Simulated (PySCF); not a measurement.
C3H7N.
SMILES with atom numbers: `[CH2:1]=[CH:2][CH2:3][NH2:4]` (hydrogens: H5, H6 on C1; H7 on C2; H8, H9 on C3; H10, H11 on N4)

Theory: EOM-IP-CCSD/aug-cc-pVDZ in PySCF, restricted Hartree–Fock reference, 4 core orbitals frozen, non-relativistic, gas phase, PBE0-D3(BJ)/def2-SVP geometry.

Hartree–Fock orbital energies give these Koopmans values (eV): HOMO 9.88, HOMO-1 10.82, HOMO-2 13.25, HOMO-3 14.38, HOMO-4 15.62, HOMO-5 16.08, HOMO-6 17.49, HOMO-7 18.25.

What vertical ionisation energies does EOM-IP-CCSD give?

```
leading hole (HF orbital)  Koopmans (eV)  EOM-IP-CCSD (eV)  change (eV)  one-hole share
                   HOMO-1          10.82              9.44        -1.38            0.95
                     HOMO           9.88             10.04        +0.16            0.96
                   HOMO-2          13.25             12.20        -1.05            0.96
                   HOMO-3          14.38             13.26        -1.12            0.95
                   HOMO-4          15.62             14.40        -1.22            0.95
                   HOMO-5          16.08             14.77        -1.31            0.94
                   HOMO-6          17.49             16.08        -1.41            0.94
                   HOMO-7          18.25             16.90        -1.35            0.94
```

Does the order of the lines follow the orbital energies?

No: the HOMO-1 hole (9.44 eV) falls below the HOMO hole (10.04 eV). The corrections run from -1.41 to +0.16 eV, with a mean of -1.09 eV over the 8 lines; EOM-IP-CCSD lies above the Koopmans value for HOMO. Koopmans values leave out both the relaxation of the orbitals and the change in correlation energy.

At what kinetic energies would He I light (21.22 eV) eject these electrons?

11.78 eV (HOMO-1), 11.18 eV (HOMO), 9.02 eV (HOMO-2), 7.96 eV (HOMO-3), 6.82 eV (HOMO-4), 6.45 eV (HOMO-5), 5.14 eV (HOMO-6), 4.32 eV (HOMO-7).

One root was sought for each valence orbital with −ε under 21 eV, eight at most, so deeper holes and satellites are missing; no vibrational structure.

The values belong to the conformer `[CH2:1]=[CH:2][CH2:3][NH2:4]`: C1–C2–C3–N4 -129°, H–N4–C3–C2 -175°, H–N4–C3–C2 67°.

Run time: the PySCF run behind this (11 atoms in its input) took 4.2 min of wall time on one thread of Arm Neoverse V1, with a peak memory of 2.9 GiB. The host was shared with other jobs.
